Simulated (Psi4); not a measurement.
# CH3BO (B(CO)H3) at BP86/aug-cc-pVDZ (sweep point 4)

Aim: the vertical ionisation energy of CH3BO (B(CO)H3) at BP86/aug-cc-pVDZ (sweep point 4), from 2 runs. 

The results are computed with Psi4 1.11.

## (1) The molecule

CH3BO: 6 atoms, total charge 0, spin state singlet. SMILES: `[H]B([H])([H])<-[C-]#[O+]`. The coordinates come from a GFN2-xTB relaxation.

Bond lengths: B1–C2 1.474 Å, C2–O3 1.142 Å, B1–H4 1.187 Å, B1–H5 1.186 Å, B1–H6 1.187 Å. Angles: B1–C2–O3 178.9°, C2–B1–H4 105.5°, C2–B1–H5 107.4°, C2–B1–H6 105.7°, H4–B1–H5 112.6°, H4–B1–H6 112.5°, H5–B1–H6 112.6°.

## (2) A single-point energy at BP86/aug-cc-pVDZ (sweep point 4)

job.py

```python
import psi4

psi4.set_memory('1600 MB')
psi4.set_num_threads(1)
psi4.set_output_file('run.log', False)

mol = psi4.geometry("""
B     -0.013250     0.005270    -0.516110
C      0.011910     0.007900     0.957520
O      0.044170    -0.008430     2.099160
H      1.125420     0.004210    -0.852220
H     -0.589380     0.982500    -0.862300
H     -0.578870    -0.991440    -0.826050
symmetry c1
""")

psi4.set_options({
    'basis': 'aug-cc-pVDZ',
    'puream': True,
    'scf_type': 'pk',
    'dft_radial_points': 99,
    'dft_spherical_points': 590,
})

result = psi4.energy('bp86')
print('E =', round(result, 9))
```

On the command line:

```console
python job.py
```

run.log:

```text
[...]
  Running in c1 symmetry.
[...]
  Nuclear repulsion =   57.076153612729442
[...]
  Multiplicity = 1
[...]
  Nalpha       = 11
  Nbeta        = 11
[...]
    Number of basis functions: 96
[...]
   @RKS iter   1:  -139.68521663157281   -3.00304e-01   6.96083e-03 ADIIS/DIIS
[...]
   @RKS iter   9:  -139.98042847798729   -2.99559e-08   4.67132e-07 DIIS
[...]
    Orbital Energies [Eh]
    ---------------------
    Doubly Occupied:
       1A    -18.917483     2A    -10.069877     3A     -6.483677
       4A     -1.098570     5A     -0.606321     6A     -0.507228
       7A     -0.458112     8A     -0.458043     9A     -0.367355
      10A     -0.310115    11A     -0.309680
[...]
  @RKS Final Energy:  -139.98042847798729
   => Energetics <=
    Nuclear Repulsion Energy =             57.0761536127294420
    One-Electron Energy =                -301.2264595784162680
    Two-Electron Energy =                 123.2757018112315848
    DFT Exchange-Correlation Energy =     -19.1058243235320475
    Empirical Dispersion Energy =           0.0000000000000000
    VV10 Nonlocal Energy =                  0.0000000000000000
    Total Energy =                       -139.9804284779872887
[...]
 Multipole Moments:
 ------------------------------------------------------------------------------------
     Multipole            Electronic (a.u.)      Nuclear  (a.u.)        Total (a.u.)
 ------------------------------------------------------------------------------------
 L = 1.  Multiply by 2.5417464519 to convert [e a0] to [Debye]
 Dipole X            :          0.0619274           -0.0565855            0.0053418
 Dipole Y            :          0.0129025           -0.0100865            0.0028160
 Dipole Z            :          3.9084753           -3.5122344            0.3962409
 Magnitude           :                                                    0.3962869
[...]
```

Standard output:

```text
E = -139.980428478
```

Wall time 35 s (1 thread of Intel Xeon at 2.50GHz (Skylake/Cascade Lake), shared host); peak memory 0.85 GiB.

## (3) The doublet cation

calc.py

```python
import psi4

psi4.set_memory(1600000000)
psi4.set_num_threads(1)
psi4.set_output_file('psi4.out', False)

molecule = psi4.geometry("""
1 2
B     -0.013250     0.005270    -0.516110
C      0.011910     0.007900     0.957520
O      0.044170    -0.008430     2.099160
H      1.125420     0.004210    -0.852220
H     -0.589380     0.982500    -0.862300
H     -0.578870    -0.991440    -0.826050
symmetry c1
""")

options = {'basis': 'aug-cc-pVDZ', 'reference': 'uks', 'puream': True, 'scf_type': 'pk', 'dft_radial_points': 99, 'dft_spherical_points': 590, 'maxiter': 150}
psi4.set_options(options)

result = psi4.energy("BP86", molecule=molecule)
print(f'total energy {result:.8f} hartree = {result * 27.211386:.5f} eV')
for k, v in sorted(psi4.core.scalar_variables().items()):
    print(f'{k:45s} {v:18.10f}')
```

On the command line:

```console
python calc.py
```

psi4.out:

```text
[...]
  Running in c1 symmetry.
[...]
  Nuclear repulsion =   57.076153612729442
[...]
  Multiplicity = 2
[...]
  Nalpha       = 11
  Nbeta        = 10
[...]
    Number of basis functions: 96
[...]
   @UKS iter   1:  -139.33173745778711    5.31753e-02   5.61518e-03 ADIIS/DIIS
[...]
   @UKS iter  20:  -139.53294638478357   -4.81044e-07   4.48751e-07 DIIS
[...]
   @S^2 Observed:                7.548198956E-01
[...]
    Orbital Energies [Eh]
    ---------------------
    Alpha Occupied:
       1A    -19.193971     2A    -10.336889     3A     -6.814165
       4A     -1.360274     5A     -0.901325     6A     -0.765968
       7A     -0.724177     8A     -0.712514     9A     -0.676269
      10A     -0.636624    11A     -0.603183
    Alpha Virtual:
      12A     -0.366138    13A     -0.354065    14A     -0.191736
      15A     -0.148000    16A     -0.137974    17A     -0.132095
      18A     -0.124833    19A     -0.122525    20A     -0.121873
      21A     -0.069988    22A     -0.066556    23A     -0.064249
      24A     -0.040510    25A     -0.025710    26A     -0.025226
[...]
  @UKS Final Energy:  -139.53294638478357
   => Energetics <=
    Nuclear Repulsion Energy =             57.0761536127294420
    One-Electron Energy =                -295.0106463768582898
    Two-Electron Energy =                 117.1743826622090552
    DFT Exchange-Correlation Energy =     -18.7728362828637962
    Empirical Dispersion Energy =           0.0000000000000000
    VV10 Nonlocal Energy =                  0.0000000000000000
    Total Energy =                       -139.5329463847835711
[...]
 Multipole Moments:
 ------------------------------------------------------------------------------------
     Multipole            Electronic (a.u.)      Nuclear  (a.u.)        Total (a.u.)
 ------------------------------------------------------------------------------------
 L = 1.  Multiply by 2.5417464519 to convert [e a0] to [Debye]
 Dipole X            :         -0.0499990           -0.0565855           -0.1065846
 Dipole Y            :          0.1474952           -0.0100865            0.1374087
 Dipole Z            :          2.1309196           -3.5122344           -1.3813148
 Magnitude           :                                                    1.3922183
[...]
```

Standard output:

```text
total energy -139.53294638 hartree = -3796.88486 eV
CURRENT ENERGY                                   -139.5329463848
CURRENT REFERENCE ENERGY                         -139.5329463848
DD SOLVATION ENERGY                                 0.0000000000
DFT FUNCTIONAL TOTAL ENERGY                      -139.5329463848
DFT TOTAL ENERGY                                 -139.5329463848
DFT VV10 ENERGY                                     0.0000000000
DFT XC ENERGY                                     -18.7728362829
GRID ELECTRONS ALPHA                               11.0000002416
GRID ELECTRONS BETA                                10.0000001963
GRID ELECTRONS TOTAL                               21.0000004379
NUCLEAR REPULSION ENERGY                           57.0761536127
ONE-ELECTRON ENERGY                              -295.0106463769
PCM POLARIZATION ENERGY                             0.0000000000
PE ENERGY                                           0.0000000000
SCF ITERATION ENERGY                             -139.5329463848
SCF ITERATIONS                                     20.0000000000
SCF TOTAL ENERGY                                 -139.5329463848
TWO-ELECTRON ENERGY                               117.1743826622
XC GRID RADIAL POINTS                              99.0000000000
XC GRID SPHERICAL POINTS                          590.0000000000
XC GRID TOTAL POINTS                           338152.0000000000
```

Wall time 92 s (1 thread of Intel Xeon at 2.50GHz (Skylake/Cascade Lake), shared host); peak memory 0.85 GiB.

## (4) Outcome

Level: BP86/aug-cc-pVDZ (sweep point 4).

| quantity | value |
| --- | --- |
| singlet CH3BO: total energy | -139.98043 Eh |
| singlet CH3BO: dipole moment | 1.01 D |
| singlet CH3BO: HOMO energy | -8.43 eV |
| singlet CH3BO: LUMO energy | -2.59 eV |
| singlet CH3BO: HOMO–LUMO gap | 5.84 eV |
| doublet cation: total energy | -139.53295 Eh |
| doublet cation: HOMO energy (highest over α and β) | -16.00 eV |
| doublet cation: LUMO energy (lowest over α and β) | -15.90 eV |
| doublet cation: ⟨S²⟩ | 0.755 |
| vertical ionisation energy (to the doublet cation) | 12.177 eV |

In words: Removing an electron at fixed nuclei costs 12.18 eV (281 kcal/mol). −ε(HOMO) before ionisation, 8.43 eV, is 3.75 eV below this ionisation energy.
